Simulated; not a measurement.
ZnGeN2 (Pna2₁, No. 33), treated with PBE-D3(BJ) (PAW).

Numerical settings: plane-wave cutoff 500 eV, 8×6×8 k mesh (along the axes of the cell as run), Fermi–Dirac smearing 0.05 eV, scalar-relativistic PAW data made under PBE.

Cell (relaxed at this level):

```yaml
crystal:
  lattice:
    - [5.46706, 0.00000, 0.00000]
    - [0.00000, 6.44112, 0.00000]
    - [0.00000, 0.00000, 5.21016]
  atoms:
    - { symbol: Zn, position: [0.58386, 0.87539, 0.99981] }
    - { symbol: Zn, position: [0.41614, 0.12461, 0.49981] }
    - { symbol: Zn, position: [0.91614, 0.37539, 0.49981] }
    - { symbol: Zn, position: [0.08386, 0.62461, 0.99981] }
    - { symbol: Ge, position: [0.07694, 0.12544, 0.00022] }
    - { symbol: Ge, position: [0.92306, 0.87456, 0.50022] }
    - { symbol: Ge, position: [0.42306, 0.62544, 0.50022] }
    - { symbol: Ge, position: [0.57694, 0.37456, 0.00022] }
    - { symbol: N, position: [0.59708, 0.86068, 0.39127] }
    - { symbol: N, position: [0.40292, 0.13932, 0.89127] }
    - { symbol: N, position: [0.90292, 0.36068, 0.89127] }
    - { symbol: N, position: [0.09708, 0.63932, 0.39127] }
    - { symbol: N, position: [0.56685, 0.38898, 0.35971] }
    - { symbol: N, position: [0.43315, 0.61102, 0.85971] }
    - { symbol: N, position: [0.93315, 0.88898, 0.85971] }
    - { symbol: N, position: [0.06685, 0.11102, 0.35971] }
```

**Question.** Give the computed band gap.

**Answer.** 
- band gap = 1.79 eV (on the SCF k mesh)

Spin–orbit coupling is not included.
